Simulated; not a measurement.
Start from `OC(O)F` and change one atom or group to get `CCOC(O)F`.

PBE0-D4/def2-TZVP geometries, multiplicity 1. Each molecule was computed in one conformer, which needn't be the lowest.

| property | `OC(O)F` |
| --- | --- |
| HOMO–LUMO gap (ωB97M-V/def2-TZVPP) / eV | 13.88 |
| HOMO–LUMO gap (PBE0/def2-TZVPP) / eV | 9.99 |
| HOMO–LUMO gap (B3LYP/def2-TZVPP) / eV | 9.31 |
| HOMO energy (PBE0/def2-TZVPP) / eV | -9.06 |
| size of the dipole moment (PBE/def2-TZVPP) / D | 2.05 |
| HOMO energy (B3LYP/def2-TZVPP) / eV | -8.81 |

(1) What does the change do to each property? (An estimate is asked.)

Answers

(1) The program gave:
| property | `CCOC(O)F` | shift |
| --- | --- | --- |
| HOMO–LUMO gap (ωB97M-V/def2-TZVPP) / eV | 13.35 | -0.53 |
| HOMO–LUMO gap (PBE0/def2-TZVPP) / eV | 9.53 | -0.46 |
| HOMO–LUMO gap (B3LYP/def2-TZVPP) / eV | 8.90 | -0.41 |
| HOMO energy (PBE0/def2-TZVPP) / eV | -8.30 | 0.76 |
| size of the dipole moment (PBE/def2-TZVPP) / D | 2.24 | 0.19 |
| HOMO energy (B3LYP/def2-TZVPP) / eV | -8.06 | 0.75 |

With PBE0 the HOMO rises by 0.76 eV and the LUMO rises by 0.30 eV, so the gap narrows by about 0.46 eV. PBE moves the HOMO by 0.62 eV and ωB97M-V by 0.82 eV. Dipoles are sizes alone; their direction can turn.

B3LYP here is the variant with VWN-RPA as its local correlation; programs differ in this.

Positive LUMOs are unbound, so they and the gaps depend on the basis.

Wall times of runs on species here (7 to 13 atoms): PBE0-D4/def2-TZVPP single point (2 runs), 1.4 to 2.1 s each on 2 threads, plus one NVIDIA H100 GPU for one of the runs; PBE0-D4/def2-TZVP vibrational analysis, 60 s on 2 threads. They ran on AMD EPYC 7R13 or Arm Neoverse V1. The hosts and some GPUs were shared, so the times are rough. The program was a development build.
